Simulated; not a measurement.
Stretching the O1–H2 bond and 1 like it together in H2O (SMILES O) (multiplicity 1 held, fragments rigid). Energies count from the point at 0.963 Å.
Geometry at that point (charge 0, multiplicity 1):
| atom | x (Å) | y (Å) | z (Å) |
|---|---|---|---|
| O | -0.0006 | 0.1169 | 0.0000 |
| H | -0.7628 | -0.4711 | 0.0000 |
| H | 0.7672 | -0.4639 | 0.0000 |

R- and RO- levels are restricted; in cc, def2 and unpolarised 6-31G sets they are followed outwards from rest. Unrestricted levels (U-) break spin symmetry where that is lower. Curves can end on different states.

Correlated levels freeze the cores.

Programs: an electronic-structure code with Gaussian orbitals.

Energies in kJ/mol.

```tsv
R (Å)	U-HF/cc-pVDZ	U-MP2/cc-pVDZ	R-SCS-MP2/cc-pVDZ	U-CCSD/cc-pVDZ	R-CCSDT/cc-pVDZ
0.770	276	310	312	311	312
0.866	43	60	61	60	62
0.963	0	0	0	0	0
1.059	56	38	37	37	36
1.155	161	123	121	122	119
1.300	355	285	279	280	273
1.444	500	585	440	444	425
1.685	587	785	666	669	629
1.925	610	847	826	795	751
2.214	616	870	932	848	795
2.599	618	878	940	862	780
3.081	618	880	781	866	759
```

Doubts at one or more of the structures used: a spin-contaminated determinant (U-HF/cc-pVDZ, U-MP2/cc-pVDZ, U-CCSD/cc-pVDZ); a restricted determinant that unrestricted orbitals would lower (R-SCS-MP2/cc-pVDZ, R-CCSDT/cc-pVDZ); T1 above 0.05 (U-CCSD/cc-pVDZ, R-CCSDT/cc-pVDZ); the program's own flag: large difference (U-CCSD/cc-pVDZ); other coupled-cluster roots lie near (R-CCSDT/cc-pVDZ).
